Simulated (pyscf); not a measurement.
PySCF, gas phase, ωB97X-D3(BJ)/def2-SVP geometries.

Q: Estimate by transition-state theory (the high-pressure limit) the rate constant of F–CH(F)–O–SiH₃ → O=CH–F + F–SiH₃ (singlet surface; C–F, O–Si broken, F–Si formed) at 1200 K, with ωB97M-D3(BJ)/def2-TZVP energies (ideal gas, 1 atm, RRHO with modes under 100 cm⁻¹ raised to 100, one conformer, R ln 2 for rigid chiral ones; no tunnelling).

A: The electronic barrier is 30.7 kcal/mol and the thermal terms add +2.1, so ΔG‡ = 32.8 kcal/mol. With k_BT/h = 2.50e+13 s⁻¹ and RT = 2.385 kcal/mol, k = 2.6e+07 s⁻¹, a half-life of 2.6e-08 s through this channel alone. Wigner's tunnelling factor for 455i cm⁻¹ would be 1.01. A shift of 1 kcal/mol in the barrier changes k by a factor 1.5. One saddle was located; it need not be the lowest between these sides.
